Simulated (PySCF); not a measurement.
An unknown shows these calculated signals:

1H NMR (400 MHz, computed): δ 3.61 (s, 3H), 2.29 (q, J = 8.5 Hz, 2H), 1.09 (t, J = 8.5 Hz, 3H).

13C{1H} NMR (computed): δ 187.7 (C), 53.5 (CH3), 30.0 (CH2), 9.7 (CH3).

In vacuum, single conformer, non-relativistic Hamiltonian, fast rotation and ring inversion assumed for equivalent nuclei. σ from GIAO-CAM-B3LYP/pcSseg-2; structure optimised with PBE0-D3(BJ)/def2-SVP; B3LYP/pcJ-1 coupling constants (without the spin–dipole term); PySCF 2.14.

Scale: 1H (σ = 31.34 ppm), 13C (σ = 182.55 ppm) against TMS (reference shieldings calculated alike).

Which of these does the molecule contain: a CF3 group, a methoxy group, a C≡C triple bond, a CH3CH2 unit, an ester, a Si–CH3 group?

## Answers


- A CF3 group: no.
- A methoxy group: yes (δC 53.5; δH 3.61 (s)).
- A C≡C triple bond: no.
- A CH3CH2 unit: yes (δC 9.7, 30.0; δH 1.09 (t), 2.29 (q)).
- An ester: yes (δC 187.7).
- A Si–CH3 group: no.

The data belong to `CCC(=O)OC`, C₄H₈O₂; they needn't prove each group on their own.

Carbon signals by region: 1 in the far downfield region (above 160 ppm), 1 at 50–100 ppm, 2 below 50 ppm. Above 160 ppm: 187.7, ester carbonyl carbon.

Multiplet labels drop couplings under 1 Hz and merge nearly equal ones. Unscaled 3J(H,H) at this level run about 10 % above measured values. Shifts are as computed, not scaled to solution data. Of 1211 compounds with measured shifts, 218 miss one by over three times the rms of a fit or turn the order of signals round; such compounds aren't used in these exercises.

Wall-clock times with 14 atoms in the input: B3LYP/pcJ-1 indirect spin-spin coupling, 22 s; CAM-B3LYP/pcSseg-2 NMR shielding, 48 s. They ran on one thread (processor not recorded). This isn't a like-for-like benchmark.
